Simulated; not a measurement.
`CCCC(=O)O` → `C=COCCO`  (isomerisation)

Program: an electronic-structure code. Geometries: PBE0-D4/def2-TZVP. ΔE: electronic, gas phase. CCSD(T)/CBS is the MP2 limit (def2-TZVPP, def2-QZVPP) plus CCSD(T) − MP2 in def2-TZVPP, frozen cores. One conformer a species, not always the lowest.

| species | HF/CBS(def2) energy (Eh) |
| --- | --- |
| `CCCC(=O)O` | -306.02514 |
| `C=COCCO` | -305.95656 |

(1) Work out ΔE.

Largest T1 diagnostic among the species: 0.013.

Answers

(1) ΔE = (-305.95656) − (-306.02514) = 0.06858 Eh = +180.1 kJ/mol. CCSD(T)/CBS gives +176.8 kJ/mol.

Wall times of runs on species here: PBE0-D4/def2-TZVP relaxation (2 runs), 9 to 23 s each. They ran on one NVIDIA H100 GPU, with 2 threads of AMD EPYC 7R13. Shared hosts and GPUs; development build.
